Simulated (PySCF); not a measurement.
The aim was a calculation of C2H6, triplet, at the geometry of the source list (a higher spin typed on purpose: for a closed-shell molecule this is an excited state) with MP2/def2-SV(P) (PySCF).

Here is a job for PySCF.
```python
from pyscf import gto, scf, mp

mol = gto.M(
    atom='''
C    -0.752700    0.104800   -0.013400
C     0.752700   -0.104800    0.013400
H    -1.219900   -0.559000   -0.737500
H    -0.992800    1.130000   -0.286500
H    -1.186000   -0.097800    0.963600
H     0.992800   -1.130000    0.286500
H     1.219900    0.559000    0.737500
H     1.186000    0.097800   -0.963600
''',
    basis='def2-sv(p)',
    charge=0,
    verbose=4,
)

mf = scf.UHF(mol)
mf.kernel()

pt = mp.MP2(mf)
pt.kernel()
print('E(MP2) = %.10f' % pt.e_tot)
```

What the program printed (banner, timings and long lists left out):

```
PySCF version 2.14.0

[INPUT] verbose = 4
[INPUT] num. atoms = 8
[INPUT] num. electrons = 18
[INPUT] charge = 0
[INPUT] spin (= nelec alpha-beta = 2S) = 0
[INPUT] symmetry False subgroup None
[INPUT] Mole.unit = angstrom
[INPUT] Symbol           X                Y                Z      unit          X                Y                Z       unit  Magmom
[INPUT]  1 C     -0.752700000000   0.104800000000  -0.013400000000 AA   -1.422396853960   0.198043297854  -0.025322330069 Bohr   0.0
[INPUT]  2 C      0.752700000000  -0.104800000000   0.013400000000 AA    1.422396853960  -0.198043297854   0.025322330069 Bohr   0.0
[INPUT]  3 H     -1.219900000000  -0.559000000000  -0.737500000000 AA   -2.305276899357  -1.056356903632  -1.393673016867 Bohr   0.0
[INPUT]  4 H     -0.992800000000   1.130000000000  -0.286500000000 AA   -1.876120096468   2.135390520759  -0.541406534688 Bohr   0.0
[INPUT]  5 H     -1.186000000000  -0.097800000000   0.963600000000 AA   -2.241215183734  -0.184815214982   1.820940093631 Bohr   0.0
[INPUT]  6 H      0.992800000000  -1.130000000000   0.286500000000 AA    1.876120096468  -2.135390520759   0.541406534688 Bohr   0.0
[INPUT]  7 H      1.219900000000   0.559000000000   0.737500000000 AA    2.305276899357   1.056356903632   1.393673016867 Bohr   0.0
[INPUT]  8 H      1.186000000000   0.097800000000  -0.963600000000 AA    2.241215183734   0.184815214982  -1.820940093631 Bohr   0.0

nuclear repulsion = 42.4558564949629
number of shells = 24
number of NR pGTOs = 72
number of NR cGTOs = 40
basis = def2-sv(p)
ecp = {}

******** <class 'pyscf.scf.uhf.UHF'> ********
method = UHF
initial guess = minao
damping factor = 0
level_shift factor = 0
DIIS = <class 'pyscf.scf.diis.CDIIS'>
diis_start_cycle = 1
diis_space = 8
diis_damp = 0
SCF conv_tol = 1e-09
SCF conv_tol_grad = None
SCF max_cycles = 50
direct_scf = True
direct_scf_tol = 1e-13
number electrons alpha = 9  beta = 9
Set gradient conv threshold to 3.16228e-05
init E= -79.1345671525084
cycle= 1 E= -79.1386506368223  delta_E= -0.00408  |g|= 0.156  |ddm|= 1.57
cycle= 2 E= -79.1560509989541  delta_E= -0.0174  |g|= 0.0418  |ddm|= 0.172
cycle= 3 E= -79.1572216980296  delta_E= -0.00117  |g|= 0.0134  |ddm|= 0.0628
cycle= 4 E= -79.1573246236842  delta_E= -0.000103  |g|= 0.0014  |ddm|= 0.0122
cycle= 5 E= -79.1573270266977  delta_E= -2.4e-06  |g|= 0.000583  |ddm|= 0.00247
cycle= 6 E= -79.1573275976706  delta_E= -5.71e-07  |g|= 0.000317  |ddm|= 0.0012
cycle= 7 E= -79.1573278448483  delta_E= -2.47e-07  |g|= 5.56e-05  |ddm|= 0.00127
cycle= 8 E= -79.1573278513189  delta_E= -6.47e-09  |g|= 6.63e-06  |ddm|= 0.000214
cycle= 9 E= -79.1573278513799  delta_E= -6.11e-11  |g|= 1.22e-06  |ddm|= 1.71e-05
Extra cycle  E= -79.1573278513814  delta_E= -1.48e-12  |g|= 5.59e-07  |ddm|= 1.71e-06
converged SCF energy = -79.1573278513814  <S^2> = 1.7017499e-12  2S+1 = 1

******** <class 'pyscf.mp.ump2.UMP2'> ********
nocc = (np.int64(9), np.int64(9)), nmo = (40, 40)
E(UMP2) = -79.4202230783991  E_corr = -0.26289522701766
E(SCS-UMP2) = -79.4226334328078  E_corr = -0.265305581426437
E_corr(same-spin) = -0.0578869511477944
E_corr(oppo-spin) = -0.205008275869865
E(MP2) = -79.4202230784
```

**Question.** What went wrong, and how is it mended?

**Answer.** spin was left out for an open shell. The run ends without an error, but with the wrong result: -79.42022 Eh against -79.03277 Eh for the correct input (-243.1 kcal/mol). Signs: electrons (alpha, beta) 9, 9 in place of 10, 8; <S^2> 0.00 in place of 2.02; MP2 correlation energy -0.2629 Eh in place of -0.2878 Eh. Mend: spin=2.
```diff
     charge=0,
+    spin=2,
 )
```
